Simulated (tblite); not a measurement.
Species: C₅H₁₁P.
Z-matrix (Å and degrees, GFN2-xTB geometry), rows numbered from 1:
```
C 
C   1  1.3233
P   2  1.8162  1  125.36
C   3  1.8674  2   97.74  1  -120.15
C   4  1.5254  3  110.97  2   168.68
C   5  1.5238  4  111.65  3   176.15
H   1  1.0783  2  121.76  3     3.41
H   1  1.0786  2  122.00  3  -176.39
H   2  1.0848  1  120.48  3   174.96
H   3  1.4014  2   95.84  1   -23.39
H   4  1.0937  3  109.76  2    45.95
H   4  1.0949  3  107.32  2   -71.24
H   5  1.0927  4  109.21  3    54.80
H   5  1.0931  4  109.27  3   -62.45
H   6  1.0881  5  110.45  4   -61.09
H   6  1.0882  5  110.57  4    58.89
H   6  1.0876  5  110.57  4   178.91
```

Calculated harmonic vibrations of the isolated species, GFN2-xTB (tblite), most abundant isotopes, no scaling. Errors from tens to a few hundred cm⁻¹ against measured bands are possible. Modes of hydrogen on phosphorus can be 10 to 20 % off. One conformer, not necessarily the lowest.

Harmonic wavenumbers (cm⁻¹): 54.0, 68.7, 102.7, 132.1, 232.7, 258.9, 318.1, 363.6, 545.3, 695.8, 718.1, 758.6, 803.3, 845.4, 886.5, 903.2, 945.2, 1006.3, 1020.1, 1042.8, 1083.1, 1112.3, 1214.0, 1219.1, 1246.2, 1269.3, 1339.5, 1400.3, 1415.1, 1451.8, 1492.9, 1502.8, 1504.5, 1655.9, 2246.5, 2930.8, 2942.9, 2960.5, 2976.6, 3017.5, 3028.7, 3031.4, 3037.3, 3080.6, 3105.0.

A = 8136, B = 1127, C = 1060 MHz; mass 102.060 u (most abundant isotopes); point group C1, symmetry number 1.

Question: What is the zero-point energy?

Answer: Half the sum of the wavenumbers: 31483 cm⁻¹ = 376.62 kJ/mol.

Question: Entropy at 298.15 K, 1 bar (ideal gas, RRHO, classical rotation)?

Answer: Translation 166.54, rotation 116.71, vibration 100.16: S = 383.4 J/(mol K).

Question: And Cp and H(298.15 K) − H(0)?

Answer: Cp = 132.72 J/(mol K), of which vibrations give 99.46 (their classical limit is 45 R = 374.2); H(298.15 K) − H(0) = 25.19 kJ/mol without the zero-point energy, 15.27 from vibrations.

Question: How do the functions run with temperature in this model?

Answer: 
```tsv
T (K)	S (J/(mol K))	Cp (J/(mol K))	H − H(0) (kJ/mol)	G − H(0) (kJ/mol)	ln q(vib)
150	311.1	85.7	9.19	-37.47	2.72
250	361.6	115.9	19.21	-71.19	4.88
400	427.5	168.5	40.55	-130.44	7.98
600	507.3	226.2	80.34	-224.07	12.05
900	610.8	283.7	157.49	-392.26	17.93
```

q(vib) and H(0) count from the zero-point level.

Question: What must be added to the electronic energy to get the Gibbs energy at 298.15 K and 1 bar?

Answer: ZPE + [H(298.15 K) − H(0)] − T·S = 376.62 + 25.19 − 114.32 = 287.49 kJ/mol.

Question: Blend soft modes into free rotors: weight 1/[1 + (100 cm⁻¹/ν̃)⁴] for the oscillator and the rest for a rotor with moment μB/(μ + B), μ = h/(8π²ν), B = 10⁻⁴⁴ kg m². What vibrational entropy results?

Answer: 90.84 J/(mol K) in place of 100.16, which changes −T·S at 298.15 K by +2.78 kJ/mol.

Hindered rotation and anharmonicity are outside this model. Other conformers, if any are populated, would add a mixing term that is left out. The structure is chiral; the term R ln 2 for an equal mix with its mirror image is left out.

Hardware: an Arm Neoverse V2 with one thread, shared host. Cost: 0.37 s of wall time. The figure is for the frequency step alone.
